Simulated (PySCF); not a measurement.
Relatives of 2-propanethiol: gas-phase deprotonation enthalpies (298 K, kJ/mol) at the best site tried

Computed at ωB97X-D3(BJ)/ma-def2-TZVP // PBE0-D3(BJ)/ma-def2-SVP with PySCF (density fitting, grid level 2). The prefix ma- adds one diffuse s and one diffuse p function on all atoms but H. Enthalpies at 298.15 K use unscaled PBE0-D3(BJ)/ma-def2-SVP harmonic frequencies.

Starting point: 2-propanethiol, `CC(C)S` (C3H8S), 1496 (`CC(C)[S-]`).

| molecule | value | change | site or products |
| --- | --- | --- | --- |
| isobutyraldehyde, `CC(C)C=O` (C4H8O) | 1539 | 43 | `C[C-](C)C=O` |
| isobutyronitrile, `CC(C)C#N` (C4H7N) | 1588 | 92 | `C[C-](C)C#N` |

Gas phase, one low conformer a species, no spin-orbit coupling; the best conformer of a species may have been missed, which can turn small differences round.

Task: How does the value change on going from the starting point to isopropylamine, `CC(C)N` (C3H9N)?

Result: It rises by 179 to 1675 (`CC(C)[NH-]`).

Timing: 4 timed runs behind this (inputs of 12 to 13 atoms) took 11 to 17 min of wall time each, on one thread of Arm Neoverse V1 or Intel Xeon Platinum 8488C. The hosts were shared with other jobs, which can slow a run.
